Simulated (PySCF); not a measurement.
**Telling isomers of C₄H₈O apart by NMR**

One conformer, in vacuum, rapidly exchanging positions averaged, non-relativistic. Coordinates at the PBE0-D3(BJ)/def2-SVP level; J: B3LYP/pcJ-1 (spin–dipole term left out of most H,H and C,H couplings); shielding tensors at PBE0/pcSseg-1 (GIAO); PySCF 2.14.0 with density-fitted response routines.

Scale: ¹H and ¹³C vs TMS (reference shieldings calculated alike). Multiplet labels drop J under 1 Hz and among equivalent protons, and merge close values. Unscaled 3J(H,H) run several per cent high. Vicinal couplings that depend on rotamer populations or ring flexing (ring, CH–CH, X–H and H–F types) are those of the one conformer. Shifts are as computed. Against solution values, carbons near 30 ppm lie about +2 ppm off and those near 130 ppm about +5 ppm. Of 1309 compounds with measured shifts, 239 miss one by over three times the rms of a fit or turn the order of signals round; such compounds aren't used in these exercises.

(1) Tabulate the signals of `CC(C)C=O`, `C=CCOC` and their relative energies.

(2) What is the quickest way to tell CC(C)C=O from C=CCOC?

Results:

(1) 
| SMILES | carbon types | δC | δH | E rel. (kcal/mol) |
| --- | --- | --- | --- | --- |
| CC(C)C=O | 2×CH 2×CH3 | 207.3, 44.7, 16.1 | 9.73 (s, 1H), 1.93 (sept, 1H), 1.06 (d, 6H) | 0.0 |
| C=CCOC | 1×CH 2×CH2 1×CH3 | 146.2, 122.7, 77.8, 59.2 | 6.22 (ddt, 1H), 5.41 (dq, 1H), 5.30 (dq, 1H), 3.65 (dt, 2H), 3.27 (s, 3H) | 27.7 |

Energies are electronic energies at PBE0/pcSseg-1 on these geometries, without zero-point or thermal terms, each for the one conformer computed, which needn't be the lowest.

(2) Count the carbon signals: 3 against 4. The first has an aldehyde carbonyl carbon (CH) at 207.3 ppm, the second a terminal =CH2 carbon at 122.7 ppm. Their most deshielded carbons lie at 207.3 and 146.2 ppm. In the proton spectra the most deshielded non-exchanging signals are 9.73 (s, 1H) and 6.22 (ddt, J = 18.5, 11.6, 7.3 Hz, 1H).

Wall-clock times with 13 atoms in the input: PBE0/pcSseg-1 NMR shielding (2 runs), 8.4 to 10 s each; B3LYP/pcJ-1 indirect spin-spin coupling (2 runs), 20 to 21 s each. They ran on one thread (processor not recorded). Each time covers all that its run computed.
